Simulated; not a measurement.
Input file:

```yaml
crystal:
  periodic: [false, false, false]
  atoms:
    - {symbol: B, position_ang: [0.000000, -0.240400, 2.625577]}
    - {symbol: Al, position_ang: [0.000000, 0.167668, -0.947970]}
    - {symbol: H, position_ang: [0.000000, -1.909814, -2.785309]}
basis:
  gaussian: {orbitals: 6-31G}
magnetization: {spin_polarized: true, initial_magnetization: 1}
correlation: {method: bccd_t, electrons: valence}
```

```sh
$ dft run in.yaml --threads 1 --pin off --events-out ev --progress --plain --max-ram 2393MiB
```

Log:

```
296 factors; integrals over basis functions are off by at most 2.1e-4 eV
mean field evaluation 1: about -7258.9786 eV, gradient 9.5e0 eV
mean field evaluation 2: about -7258.9874 eV, gradient 9.5e0 eV
mean field evaluation 4: about -7261.7946 eV, gradient 2.3e0 eV
mean field evaluation 8: about -7262.0889 eV, gradient 4.6e-1 eV
mean field evaluation 16: about -7262.4139 eV, gradient 3.4e-2 eV
mean field evaluation 32: about -7262.4126 eV, gradient 1.6e-1 eV
mean field evaluation 64: about -7262.0954 eV, gradient 5.0e-1 eV
mean field evaluation 96: about -7262.0675 eV, gradient 6.2e-4 eV
mean field evaluation 128: about -7262.4091 eV, gradient 2.5e-1 eV
mean field evaluation 160: about -7262.4141 eV, gradient 3.7e-6 eV
...
cycle  19  -2.66693278 eV  change    1.1e-4 eV  update   2.1e-4
cycle  20  -2.66703744 eV  change   -1.0e-4 eV  update   1.9e-4
cycle  21  -2.66721991 eV  change   -1.8e-4 eV  update   1.5e-4
cycle  22  -2.66728877 eV  change   -6.9e-5 eV  update   1.0e-4
cycle  23  -2.66725910 eV  change    3.0e-5 eV  update   7.3e-5
cycle  24  -2.66721710 eV  change    4.2e-5 eV  update   5.0e-5
cycle  25  -2.66722544 eV  change   -8.3e-6 eV  update   2.4e-5
cycle  26  -2.66723143 eV  change   -6.0e-6 eV  update   1.3e-5
cycle  27  -2.66724291 eV  change   -1.1e-5 eV  update   9.4e-6
cycle  28  -2.66724470 eV  change   -1.8e-6 eV  update   6.0e-6
perturbative correction -0.04303172 eV, -0.0015813865 hartree
Total energy: -7265.12433345 eV, -266.9883947762 hartree
```

Ran on 1 thread of Arm Neoverse V1, shared host: 4.9 s wall, 0.14 GiB peak host memory.
